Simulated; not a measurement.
Input (CCSD(T)/6-31G*):

Input:
```yaml
crystal:
  periodic: [false, false, false]
  atoms:
    - {symbol: C, position_ang: [-0.16649132, 0.77560483, 0.01113563]}
    - {symbol: O, position_ang: [-0.09158675, -0.73334912, -0.01012874]}
    - {symbol: H, position_ang: [0.83810554, -1.00422090, -0.01541851]}
    - {symbol: H, position_ang: [0.44817495, 1.09642783, 0.89008978]}
    - {symbol: H, position_ang: [0.44536144, 1.12095706, -0.86045513]}
basis:
  gaussian:
    orbitals: 6-31G*
total_charge: -1
magnetization: {spin_polarized: false}
correlation: {method: ccsd_t, electrons: outside_noble_gas}
```

End of the output:

```
integrals: 0.01 GiB planned
367 factors; integrals over basis functions are off by at most 6.4e-4 eV
mean field: 0.06 GiB planned
mean field evaluation 1: about -3109.4594 eV, gradient 2.1e1 eV
mean field evaluation 2: about -3109.4617 eV, gradient 2.1e1 eV
mean field evaluation 4: about -3110.6239 eV, gradient 2.9e0 eV
mean field evaluation 8: about -3110.6535 eV, gradient 1.5e-3 eV
mean field evaluation 16: about -3110.6508 eV, gradient 2.4e-1 eV
mean field -3110.65347003 eV, -114.3144065471 hartree, gradient 2.5e-6 eV, S^2 0.000000; 0 other end points of the search recorded, 0 dependent functions left out
2 core orbitals not correlated
reference -3110.65347003 eV, -114.3144065471 hartree; 7, 7 occupied and 27, 27 virtual orbitals, 367 factors
second order -8.53142726 eV of doubles, -0.00000000 eV of singles
coupled cluster: 0.06 GiB planned
cycle   1  -8.81579897 eV  change   -2.8e-1 eV  update   6.2e-2
cycle   2  -9.05601882 eV  change   -2.4e-1 eV  update   1.8e-2
cycle   3  -9.10141310 eV  change   -4.5e-2 eV  update   7.5e-3
cycle   4  -9.10129608 eV  change    1.2e-4 eV  update   2.1e-3
cycle   5  -9.10192753 eV  change   -6.3e-4 eV  update   1.0e-3
cycle   6  -9.10177655 eV  change    1.5e-4 eV  update   4.6e-4
cycle   7  -9.10155309 eV  change    2.2e-4 eV  update   1.6e-4
cycle   8  -9.10160316 eV  change   -5.0e-5 eV  update   6.2e-5
cycle   9  -9.10160444 eV  change   -1.3e-6 eV  update   2.4e-5
cycle  10  -9.10159762 eV  change    6.8e-6 eV  update   8.6e-6
perturbative correction -0.19083005 eV, -0.0070128751 hartree
Total energy: -3119.94589771 eV, -114.6558969654 hartree
```
